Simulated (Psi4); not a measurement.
# B3LYP/6-31G(d) (spherical functions, sweep point 3) run of C2H2FN (fluoroacetonitrile)

Aim: the vertical electron affinity of C2H2FN (fluoroacetonitrile) at B3LYP/6-31G* (spherical functions, sweep point 3), from 2 runs. 

Program for the calculation: Psi4 1.11.

4 further runs of the same task are left out: 4 set aside as unsound or not needed.

## 1. The system as given

C2H2FN: 6 atoms, total charge 0, spin state singlet. SMILES: `N#CCF`. The shape is that of a PBE0-D4/def2-TZVP optimisation.

Bond lengths: N1–C2 1.148 Å, C2–C3 1.461 Å, C3–F4 1.369 Å, C3–H5 1.094 Å, C3–H6 1.094 Å. Angles: N1–C2–C3 178.6°, C2–C3–F4 110.8°, C2–C3–H5 109.3°, C2–C3–H6 109.3°, F4–C3–H5 109.1°, F4–C3–H6 109.1°, H5–C3–H6 109.3°.

## 2. The energy at B3LYP/6-31G(d) (spherical functions, sweep point 3)

job.in

```
memory 1600 mb

molecule system {
  N     -1.529900    -1.437900     0.378100
  C     -0.705300    -0.665400     0.173900
  C      0.326600     0.340600    -0.065100
  F      1.299700    -0.150000    -0.893200
  H      0.778700     0.627700     0.888400
  H     -0.127700     1.220900    -0.528300
  symmetry c1
}

set {
  basis 6-31G*
  puream true
  scf_type pk
  dft_radial_points 35
  dft_spherical_points 110
}

energy('b3lyp')
```

On the command line:

```
psi4 -i job.in -o job.out -n 1
```

job.out:

```text
[...]
  Running in c1 symmetry.
[...]
  Nuclear repulsion =  100.217958129320351
[...]
  Multiplicity = 1
[...]
  Nalpha       = 15
  Nbeta        = 15
[...]
    Number of basis functions: 60
[...]
   @RKS iter   1:  -231.80672329277280   -4.19152e-01   9.47200e-03 DIIS/ADIIS
[...]
   @RKS iter   9:  -231.96176245942141   -2.61716e-08   5.61710e-07 DIIS
[...]
    Orbital Energies [Eh]
    ---------------------
    Doubly Occupied:
       1A    -24.706785     2A    -14.354839     3A    -10.316605
       4A    -10.239433     5A     -1.225569     6A     -0.926819
       7A     -0.777913     8A     -0.569561     9A     -0.535473
      10A     -0.533382    11A     -0.405029    12A     -0.391289
      13A     -0.371354    14A     -0.358429    15A     -0.342776
[...]
  @RKS Final Energy:  -231.96176245942141
   => Energetics <=
    Nuclear Repulsion Energy =            100.2179581293203512
    One-Electron Energy =                -515.4404063421659430
    Two-Electron Energy =                 206.6561695331854480
    DFT Exchange-Correlation Energy =     -23.3954837797612463
    Empirical Dispersion Energy =           0.0000000000000000
    VV10 Nonlocal Energy =                  0.0000000000000000
    Total Energy =                       -231.9617624594214078
[...]
 Multipole Moments:
 ------------------------------------------------------------------------------------
     Multipole            Electronic (a.u.)      Nuclear  (a.u.)        Total (a.u.)
 ------------------------------------------------------------------------------------
 L = 1.  Multiply by 2.5417464519 to convert [e a0] to [Debye]
 Dipole X            :          1.0818727           -0.6015948            0.4802779
 Dipole Y            :         -1.1683828            2.2723839            1.1040011
 Dipole Z            :         -1.1815823            1.3365454            0.1549631
 Magnitude           :                                                    1.2138776
[...]
```

It took 1.9 s on 1 thread of Intel Xeon 6975P-C (Granite Rapids), shared host; peak memory 0.25 GiB.

## 3. The doublet anion

input.in

```
memory 1600 mb

molecule molecule1 {
  -1 2
  N     -1.529900    -1.437900     0.378100
  C     -0.705300    -0.665400     0.173900
  C      0.326600     0.340600    -0.065100
  F      1.299700    -0.150000    -0.893200
  H      0.778700     0.627700     0.888400
  H     -0.127700     1.220900    -0.528300
  symmetry c1
}

set reference uks
set puream true
set scf_type pk
set dft_radial_points 35
set dft_spherical_points 110
set maxiter 150

energy('b3lyp/6-31G*')
print_variables()
```

On the command line:

```
psi4 -i input.in -o input.out -n 1
```

input.out:

```text
[...]
  Running in c1 symmetry.
[...]
  Nuclear repulsion =  100.217958129320351
[...]
  Multiplicity = 2
[...]
  Nalpha       = 16
  Nbeta        = 15
[...]
    Number of basis functions: 60
[...]
   @UKS iter   1:  -231.54654254678456   -1.58971e-01   1.28802e-02 DIIS/ADIIS
[...]
   @UKS iter  12:  -231.86908114846801   -1.23274e-08   3.31462e-07 DIIS
[...]
   @S^2 Observed:                7.522841493E-01
[...]
    Orbital Energies [Eh]
    ---------------------
    Alpha Occupied:
       1A    -24.433756     2A    -14.031437     3A    -10.041191
       4A     -9.923971     5A     -0.965439     6A     -0.627367
       7A     -0.502667     8A     -0.297546     9A     -0.280041
      10A     -0.274660    11A     -0.141412    12A     -0.130575
      13A     -0.091554    14A     -0.083550    15A     -0.060902
      16A      0.193855
    Alpha Virtual:
      17A      0.292910    18A      0.307335    19A      0.387776
      20A      0.428136    21A      0.446528    22A      0.529436
      23A      0.739999    24A      0.795537    25A      0.811845
[...]
  @UKS Final Energy:  -231.86908114846801
   => Energetics <=
    Nuclear Repulsion Energy =            100.2179581293203512
    One-Electron Energy =                -523.7353295619361688
    Two-Electron Energy =                 215.3341683951976506
    DFT Exchange-Correlation Energy =     -23.6858781110498242
    Empirical Dispersion Energy =           0.0000000000000000
    VV10 Nonlocal Energy =                  0.0000000000000000
    Total Energy =                       -231.8690811484680125
[...]
 Multipole Moments:
 ------------------------------------------------------------------------------------
     Multipole            Electronic (a.u.)      Nuclear  (a.u.)        Total (a.u.)
 ------------------------------------------------------------------------------------
 L = 1.  Multiply by 2.5417464519 to convert [e a0] to [Debye]
 Dipole X            :          1.7505842           -0.6015948            1.1489894
 Dipole Y            :         -1.2416366            2.2723839            1.0307473
 Dipole Z            :         -1.6401625            1.3365454           -0.3036171
 Magnitude           :                                                    1.5731497
[...]
```

Run time: 2.2 s. Hardware: 1 thread of Intel Xeon 6975P-C (Granite Rapids), shared host; peak memory 0.25 GiB.

## 4. Outcome

Level: B3LYP/6-31G* (spherical functions, sweep point 3).

```
                                         quantity          value
                     singlet C2H2FN: total energy  -231.96176 Eh
                    singlet C2H2FN: dipole moment         3.09 D
                      singlet C2H2FN: HOMO energy       -9.33 eV
                      singlet C2H2FN: LUMO energy       -0.26 eV
                    singlet C2H2FN: HOMO–LUMO gap        9.06 eV
                      doublet anion: total energy  -231.86908 Eh
doublet anion: HOMO energy (highest over α and β)        5.28 eV
 doublet anion: LUMO energy (lowest over α and β)        7.78 eV
                              doublet anion: ⟨S²⟩          0.752
vertical electron affinity (to the doublet anion)      -2.522 eV
```

The anion lies 2.52 eV (58 kcal/mol) above the neutral: the electron isn't bound at this level, and such a value depends on the basis. Without diffuse functions anions come out too high. The HOMO (doublet anion) lies at positive energy, 5.28 eV; only total energies tell whether the electron is bound.
